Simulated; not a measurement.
## A barrier at the coupled-cluster level

Start structure (C2H5ClF (charge -1), closed shell), relaxed at PBE0-D4/def2-TZVPD:

Cl1  (-2.325, -0.070, -0.853)
C2  (-0.765, -0.331, 0.097)
C3  (0.398, 0.455, -0.398)
F4  (2.206, -0.469, 1.463)
H5  (-0.590, -1.403, 0.037)
H6  (-1.028, -0.073, 1.121)
H7  (0.207, 1.531, -0.340)
H8  (0.646, 0.194, -1.431)
H9  (1.251, 0.165, 0.303)
(Å)

The step: [C₂H₅Cl ([CH3][CH2][Cl]) + F]⁻ → [C₂H₅F ([CH3][CH2][F]) + Cl]⁻; bonds formed: C2–F4; bonds broken: Cl1–C2. Program: an electronic-structure code. Basis: def2-TZVPPD and def2-QZVPPD. Cores are frozen in the correlated methods. Extrapolation: Hartree–Fock as exp(−7.88 √X), correlation as X^−2.97. Energies below are by CCSD(T) at an estimated basis limit (MP2 extrapolated from triple and quadruple zeta, plus CCSD(T) − MP2 in triple zeta).

(1) What are the electronic barrier and the energy of the step, from the start structure to the end structure? (Judge from chemistry; the value comes from the calculation.)

The T1 diagnostic stays at or below 0.018.

Results:

(1) Computed: Barrier 23.6 kJ/mol; step energy -114.2 kJ/mol (downhill); reverse barrier, their difference, 137.8 kJ/mol. Barrier and step energy count from the start structure, the reverse barrier from the end structure.

The saddle point: One imaginary mode of 419i cm⁻¹.
| pair | start (Å) | saddle (Å) | end (Å) |
| --- | --- | --- | --- |
| C2–F4 | 3.27 | 2.07 | 1.41 |
| Cl1–C2 | 1.85 | 2.17 | 3.46 |

Zero-point energy (harmonic, PBE0-D4): ZPE is 172.9 kJ/mol at the start and 173.7 kJ/mol at the saddle, so the barrier goes from 23.6 to 24.4 kJ/mol.

Labels in which every atom is bracketed show which atoms are joined, not bond orders.

For scale, one of the runs: CCSD(T)/def2-TZVPPD, 250 basis functions, launched by `dft run in.yaml --threads 4 --pin off --events-out ev --progress --plain --max-ram 9574MiB`. The run took 2.5 min on 4 CPU threads of an Arm Neoverse V1 (shared host), with 5.4 GiB of host memory at its peak.
